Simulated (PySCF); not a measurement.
Homolysis of single bonds, series C Cl-OH. Gas-phase values, no solvent. One relaxed conformer stands for each flexible species; it need not be the lowest. Strings in code marks are SMILES.

The highest occupied spin orbital from two functionals at the same geometries (PBE0-D4/def2-TZVP), both in PySCF: PBE-D3(BJ)/def2-TZVP and PBE0-D4/def2-TZVP. 

```json
[
 {"species": "radical fragment (`[Cl]`)", "PBE0-D4/def2-TZVP (eV)": "-9.54"},
 {"species": "radical fragment (`O[C](O)O`)", "PBE0-D4/def2-TZVP (eV)": "-5.05"},
 {"species": "radical fragment (`[OH]`)", "PBE0-D4/def2-TZVP (eV)": "-9.09"}
]
```

Question: What does PBE-D3(BJ)/def2-TZVP give for each?

Answer: 
- radical fragment (`[Cl]`): -8.04
- radical fragment (`O[C](O)O`): -3.43
- radical fragment (`[OH]`): -7.16
Over these rows, drawn at random from the members with no instability flagged (it was tested for open shells, ions and some series alone), PBE minus PBE0-D4: mean +1.68 eV, from +1.50 eV to +1.93 eV.
